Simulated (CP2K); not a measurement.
# C2H7B (BH2Et) at AM1

What is the energy difference between two shapes of C2H7B (BH2Et) at AM1? 

The results are computed with CP2K 2026.2.

3 further runs of the same task are left out: 1 that didn't finish, 2 set aside as unsound or not needed.

## (1) The molecule

The species is C2H7B (10 atoms), meant as a singlet with charge 0. SMILES: `[H]B([H])CC`. The coordinates come from a GFN2-xTB relaxation.

Bond lengths: B1–C4 1.575 Å, C4–C5 1.541 Å, B1–H2 1.170 Å, B1–H3 1.169 Å, C4–H6 1.092 Å, C4–H7 1.092 Å, C5–H8 1.088 Å, C5–H9 1.088 Å, C5–H10 1.088 Å. Some angles: B1–C4–C5 108.1°, B1–C4–H6 113.2°, B1–C4–H7 112.6°, C5–C4–H6 107.7°, C5–C4–H7 107.5°, H2–B1–C4 120.0°, H3–B1–C4 120.5°, C4–C5–H8 110.4°, C4–C5–H9 110.6°, C4–C5–H10 110.6°.

## (2) A single-point energy at AM1

Contents of qs.inp:

```
&global
   project_name qs
   run_type ENERGY
   print_level MEDIUM
&end

&force_eval
   method QS
   &dft
      charge 0
      multiplicity 1
      &qs
         method AM1
         eps_default 1.0E-10
         &se
            &coulomb
               cutoff [angstrom] 50
               rc_range [angstrom] 0
            &end
            &exchange
               cutoff [angstrom] 50
               rc_range [angstrom] 0
            &end
         &end
      &end
      &poisson
         periodic NONE
         poisson_solver ANALYTIC
      &end
      &scf
         scf_guess ATOMIC
         eps_scf 1.0E-06
         max_scf 40
         &ot ON
            minimizer DIIS
            preconditioner FULL_ALL
         &end
         &outer_scf
            eps_scf 1.0E-06
            max_scf 5
         &end
      &end
      &print
         &moments
            periodic F
            reference COM
            max_moment 1
         &end
         &mo_cubes
            nlumo 5
            nhomo -1
            write_cube F
         &end
         &hirshfeld OFF
         &end
      &end
   &end
   &subsys
      &cell
         abc [angstrom] 13 13.8 12.6
         periodic NONE
      &end
      &coord
         B      0.618890     1.165580     0.551600
         H      1.788030     1.159240     0.515370
         H      0.047570     2.183780     0.484540
         C     -0.174350    -0.193390     0.610760
         C     -0.334140    -0.718690    -0.829460
         H     -1.172780    -0.090260     1.039920
         H      0.349070    -0.960890     1.184490
         H     -0.877930    -1.661160    -0.831080
         H     -0.883130    -0.003590    -1.438210
         H      0.638770    -0.880620    -1.287920
      &end
      &topology
         &center_coordinates
         &end
      &end
   &end
&end
```

Command:

```sh
$ OMP_NUM_THREADS=1 cp2k.psmp -i qs.inp -o qs.out
```

Log:

```text
CP2K| version string:                                       CP2K version 2026.2
[...]
 GLOBAL| Method name                                                        CP2K
[...]
 GLOBAL| Run type                                                         ENERGY
[...]
                             - Atoms:                                         10
[...]
                             - Spherical basis functions:                     19
[...]
 Number of electrons:                                                         18
[...]
     1 OT DIIS     0.15E+00    0.0     0.39847190       -11.3453843422 -1.13E+01
[...]
     7 OT DIIS     0.15E+00    0.0     0.00000092       -15.4856316578 -8.54E-10
  *** SCF run converged in     7 steps ***
  Core-core repulsion energy [eV]:                            908.42395319697914
  Core Hamiltonian energy [eV]:                              -615.46744377067250
  Two-electron integral energy [eV]:                        -1428.68395345605927
  Electronic energy [eV]:                                   -1329.80942049870214
  Total energy [eV]:                                         -421.38546730172300
  Atomic reference energy [eV]:                               421.64482751224108
  Heat of formation [kcal/mol]:                                 5.98098901421567
[...]
 SE_DIPOLE| Moment [Debye]          0.17334924       0.33718694       0.07654190
 SE_DIPOLE| Derivative [a.u.]       0.00000000       0.00000000       0.00000000
 *** WARNING in qs_scf_post_se.F:140 :: Printing of MO cube files not ***
 *** implemented for Semi-Empirical method.                           ***
 ENERGY| Total FORCE_EVAL ( QS ) energy [hartree]            -15.485631657803197
[...]
```

Wall time 0.46 s (1 thread of Arm Neoverse V2, shared host).

## (3) The distorted shape, same level

Contents of molecule.inp:

```
&FORCE_EVAL
  METHOD QUICKSTEP
  &DFT
    CHARGE 0
    MULTIPLICITY 1
    &QS
      METHOD AM1
      EPS_DEFAULT 1.0E-10
      &SE
        &COULOMB
          CUTOFF [angstrom] 50
          RC_RANGE [angstrom] 0
        &END COULOMB
        &EXCHANGE
          CUTOFF [angstrom] 50
          RC_RANGE [angstrom] 0
        &END EXCHANGE
      &END SE
    &END QS
    ! no periodic images
    &POISSON
      PERIODIC NONE
      POISSON_SOLVER ANALYTIC
    &END POISSON
    ! self-consistent field
    &SCF
      SCF_GUESS ATOMIC
      EPS_SCF 1.0E-06
      MAX_SCF 40
      &OT ON
        MINIMIZER DIIS
        PRECONDITIONER FULL_ALL
      &END OT
      &OUTER_SCF
        EPS_SCF 1.0E-06
        MAX_SCF 5
      &END OUTER_SCF
    &END SCF
    &PRINT
      &MOMENTS
        PERIODIC F
        REFERENCE COM
        MAX_MOMENT 1
      &END MOMENTS
      &MO_CUBES
        NLUMO 5
        NHOMO -1
        WRITE_CUBE F
      &END MO_CUBES
      &HIRSHFELD OFF
      &END HIRSHFELD
    &END PRINT
  &END DFT
  &SUBSYS
    &CELL
      ABC [angstrom] 12.9 13.9 12.6
      PERIODIC NONE
    &END CELL
    &COORD
      B      0.660979     1.273387     0.584744
      H      1.744199     1.164357     0.549018
      H      0.113975     2.215006     0.471808
      C     -0.250355    -0.234631     0.606183
      C     -0.269027    -0.676535    -0.711966
      H     -1.169953    -0.079569     1.060360
      H      0.381010    -0.954210     1.196157
      H     -0.854281    -1.672479    -0.886911
      H     -0.852488    -0.017572    -1.446921
      H      0.705981    -0.863602    -1.314309
    &END COORD
    &TOPOLOGY
      &CENTER_COORDINATES
      &END CENTER_COORDINATES
    &END TOPOLOGY
  &END SUBSYS
&END FORCE_EVAL

&GLOBAL
  PROJECT molecule
  RUN_TYPE ENERGY
  PRINT_LEVEL MEDIUM
&END GLOBAL
```

Command:

```sh
$ OMP_NUM_THREADS=1 cp2k.psmp -i molecule.inp -o molecule.out
```

Log:

```text
CP2K| version string:                                       CP2K version 2026.2
[...]
 GLOBAL| Method name                                                        CP2K
[...]
 GLOBAL| Run type                                                         ENERGY
[...]
                             - Atoms:                                         10
[...]
                             - Spherical basis functions:                     19
[...]
 Number of electrons:                                                         18
[...]
     1 OT DIIS     0.15E+00    0.0     0.39268796       -11.3735471487 -1.14E+01
[...]
     7 OT DIIS     0.15E+00    0.0     0.00000040       -15.4310414713 -9.26E-11
  *** SCF run converged in     7 steps ***
  Core-core repulsion energy [eV]:                            908.09999616841992
  Core Hamiltonian energy [eV]:                              -614.40188235574374
  Two-electron integral energy [eV]:                        -1427.19621319024850
  Electronic energy [eV]:                                   -1327.99998895086787
  Total energy [eV]:                                         -419.89999278244812
  Atomic reference energy [eV]:                               421.64482751224108
  Heat of formation [kcal/mol]:                                40.23684793310700
[...]
 SE_DIPOLE| Moment [Debye]         -0.22663299      -0.34718131      -0.07046221
 SE_DIPOLE| Derivative [a.u.]       0.00000000       0.00000000       0.00000000
 *** WARNING in qs_scf_post_se.F:140 :: Printing of MO cube files not ***
 *** implemented for Semi-Empirical method.                           ***
 ENERGY| Total FORCE_EVAL ( QS ) energy [hartree]            -15.431041471317073
[...]
```

Run time: 0.46 s. Hardware: 1 thread of Arm Neoverse V2, shared host.

## (4) Summary of results

At AM1:

| quantity | value |
| --- | --- |
| first shape: total energy | -15.48563 Eh |
| first shape: dipole moment | 0.39 D |
| first shape: heat of formation | 6.0 kcal/mol |
| distorted shape: total energy | -15.43104 Eh |
| distorted shape: dipole moment | 0.42 D |
| distorted shape: heat of formation | 40.2 kcal/mol |
| energy change with the atoms displaced | 1.485 eV |

**Reading.** With the atoms displaced the energy rises by 1.49 eV (143 kJ/mol). The first shape isn't relaxed at this level, so the change isn't measured from a minimum.
